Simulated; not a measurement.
System: 1T (CdI2-type) HfSe2. Method: PBE-D4 (PAW).

Run with plane-wave cutoff 520 eV, 12×12×6 k mesh (along the axes of the cell as run), Fermi–Dirac smearing 0.01 eV, scalar-relativistic PAW data made under PBE.

Properties against volume:

Shape and atoms are relaxed at each volume.

```json
[
 {"V (Å³/atom)": "23.797", "P (GPa)": "1.38", "direct gap at Γ (eV)": "1.329", "smallest gap on the k mesh (eV)": "0.155", "c (Å)": "6.019"},
 {"V (Å³/atom)": "24.293", "P (GPa)": "0.62", "direct gap at Γ (eV)": "1.402", "smallest gap on the k mesh (eV)": "0.273", "c (Å)": "6.094"},
 {"V (Å³/atom)": "24.789", "P (GPa)": "0.00", "direct gap at Γ (eV)": "1.426", "smallest gap on the k mesh (eV)": "0.336", "c (Å)": "6.175"},
 {"V (Å³/atom)": "25.285", "P (GPa)": "-0.48", "direct gap at Γ (eV)": "1.438", "smallest gap on the k mesh (eV)": "0.382", "c (Å)": "6.261"},
 {"V (Å³/atom)": "25.780", "P (GPa)": "-0.84", "direct gap at Γ (eV)": "1.449", "smallest gap on the k mesh (eV)": "0.421", "c (Å)": "6.353"}
]
```

The fundamental gap (0.34 eV at the equilibrium volume, with added k points) lies elsewhere than Γ–Γ.

Note: the bulk modulus comes from volumes at which shape and atoms were relaxed.

Spin–orbit coupling is not included.
